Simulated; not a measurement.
A nudged elastic band was laid between two geometries of C2H7B (10 atoms, charge 0, multiplicity 1).

Theory: RKS BLYP-D4/def2-SVP.

```yaml
movable_images: 7
climbing_image: yes
spring: 5.0 eV/Å²
optimiser: quadratic models (default)
start_path: through a guess of the saddle point
force_threshold: 0.05 eV/Å
iteration_limit: 60
end_points: relaxed
```

Initial state:

```xyz
10
Properties=species:S:1:pos:R:3
B 0.125 -0.039 0.305
H -0.110 -0.198 1.495
C 1.631 0.053 -0.135
H 2.042 -0.983 -0.037
H 1.811 0.381 -1.179
H 2.248 0.661 0.561
C -1.103 0.014 -0.674
H -1.762 -0.871 -0.521
H -1.746 0.880 -0.390
H -0.859 0.101 -1.751
```

Final state:

```xyz
10
Properties=species:S:1:pos:R:3
B -1.402 -0.376 0.825
H 1.240 0.016 0.975
C 1.969 0.177 0.156
H 2.031 -0.736 -0.467
H 1.645 1.030 -0.469
H 2.965 0.395 0.587
C -1.520 -0.166 -0.700
H -2.563 -0.378 -1.030
H -1.265 0.886 -0.964
H -0.823 -0.847 -1.239
```

Problem. What changes between the two ends?

Solution. Bonds broken: B1–H2, B1–C3. Bonds formed: H2–C3. C2H7B becomes CH3B + CH4.

Problem. What energy profile does the band end with?

Solution. It converged. The highest image is number 5 of 0 to 8, 3.93 eV above the first end and 0.64 eV above the last; the last end lies 3.29 eV above the first. Neighbouring images differ by up to 1.9 eV, so the band resolves the path poorly. A vibrational analysis at the climbing image gives one clearly imaginary mode, 923i cm⁻¹: a first-order saddle point. The orbitals stay closed-shell, which can raise the energy where a bond breaks towards radicals; this wasn't checked here.

```
image  path coordinate (Å)  energy (eV)  B1–H2 (Å)  B1–C3 (Å)  H2–C3 (Å)
    0                 0.00         0.00       1.22       1.57       2.40
    1                 0.61         0.00       1.22       1.57       2.41
    2                 1.22         0.02       1.22       1.57       2.42
    3                 1.83         0.19       1.21       1.57       2.30
    4                 2.44         2.11       1.15       1.76       1.84
    5                 3.05         3.93       1.29       2.25       1.45
    6                 3.59         3.47       1.76       2.66       1.15
    7                 4.13         3.32       2.24       3.10       1.11
    8                 4.67         3.29       2.68       3.48       1.11
```

Problem. What is the geometry of the highest image?

Solution. 
```xyz
10
Properties=species:S:1:pos:R:3:forces:R:3
B -0.491 -0.213 0.742 0.01 -0.01 0.00
H 0.723 -0.047 1.147 0.00 0.00 -0.01
C 1.613 0.140 0.013 -0.01 -0.01 0.01
H 1.725 -0.789 -0.574 0.00 0.00 0.00
H 1.404 1.021 -0.619 0.00 0.00 0.00
H 2.482 0.310 0.677 0.00 0.00 0.00
C -1.158 -0.159 -0.662 0.00 0.01 0.00
H -2.206 -0.521 -0.635 0.00 0.00 0.00
H -1.202 0.926 -0.929 0.00 -0.01 -0.01
H -0.614 -0.667 -1.487 0.00 0.00 0.00
```

The band took 14 iterations and roughly 5 core-minutes.

The run took 4.9 min on 1 thread of Arm Neoverse N1, with other jobs on the host, peak memory 0.13 GiB.
